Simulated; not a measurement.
# CO2: harmonic frequencies at the relaxed geometry from a Python script

All numbers are computed with an electronic-structure code through its Python package. Level of theory: Hartree-Fock/6-31G*.

**1. The structure**

Bond lengths: O1–C2 1.405 Å, C2–O3 1.405 Å. Angles: O1–C2–O3 180.0°.

co2.xyz, read by the script:

```xyz
3

O    -1.40300    0.07550    0.00000
C    -0.00000    0.00000    0.00000
O     1.40300   -0.07550    0.00000
```

**2. The script**

Contents of freq_co2.py:

```python
import itertools

import dft as az
from ase.data import atomic_numbers, covalent_radii
import numpy as np


def main() -> None:
    molecule = az.Crystal.molecule_from_extxyz('co2.xyz')

    calc = molecule.calculation().basis(gaussian='6-31G*').functional('HF')
    symbols = [site.symbol for site in molecule.cartesian_sites]
    start = np.array([site.position_ang for site in molecule.cartesian_sites], dtype=float)
    r = calc.relax(force_tolerance=0.003, max_steps=100).run().report
    end = np.array(r['positions_ang'])

    radius = [covalent_radii[atomic_numbers[s]] for s in symbols]
    span = lambda where, i, j: np.linalg.norm(where[i] - where[j])
    bonded = [(i, j) for i, j in itertools.combinations(range(len(symbols)), 2) if min(span(start, i, j), span(end, i, j)) < 1.2 * (radius[i] + radius[j])]
    print('pair        before    after (A)')
    for i, j in bonded:
        print(f'{symbols[i]}{i}-{symbols[j]}{j}'.ljust(10), f'{span(start, i, j):8.4f} {span(end, i, j):8.4f}')

    minimum = az.Crystal.molecule()
    for symbol, place in zip(symbols, end):
        minimum = minimum.atom(symbol, place.tolist())
    vibrating = (
        minimum.calculation()
        .basis(gaussian='6-31G*')
        .functional('HF')
        .phonons(temperatures=(298.15, 498.15, 100))
    )
    vib = vibrating.run().report['vibrations']
    sums = vib['harmonic_sums']
    modes = [m['omega_inv_cm'] for m in sums['modes_at_gamma'] if m['rigid_motion'] == 'no']
    print('frequencies (1/cm):', ' '.join(f'{w:.0f}' for w in modes))
    print('imaginary modes:', sum(w < 0 for w in modes), ' zero-point energy:', round(sums['zero_point_energy_ev'], 4), 'eV')
    print('T (K)   F_vib (eV)   S_vib (meV/K)   C_vib (meV/K)')
    for row in zip(sums['temperatures_k'], sums['vibrational_free_energy_ev'], vib['entropy_ev_per_k'], vib['heat_capacity_ev_per_k']):
        print(f'{row[0]:6.1f} {row[1]:11.4f} {1000 * row[2]:13.4f} {1000 * row[3]:15.4f}')


if __name__ == '__main__':
    main()
```

**3. What the engine is handed**

The engine receives this input (first run):

```yaml
crystal:
  periodic: [false, false, false]
  atoms:
    - { symbol: O, position_ang: [-1.403, 0.0755, 0.0] }
    - { symbol: C, position_ang: [-0.0, 0.0, 0.0] }
    - { symbol: O, position_ang: [1.403, -0.0755, 0.0] }
basis:
  gaussian:
    orbitals: "6-31G*"
hamiltonian:
  xc: hf
relax:
  f_tol: 0.003
  max_steps: 100
```

**4. Running it**

Command:

```sh
$ python freq_co2.py
```

**Question.** How long does this script take on 1 thread of Arm Neoverse V1, shared host, and how much memory does it need?

About 5.3 s, with a peak of 0.16 GiB.
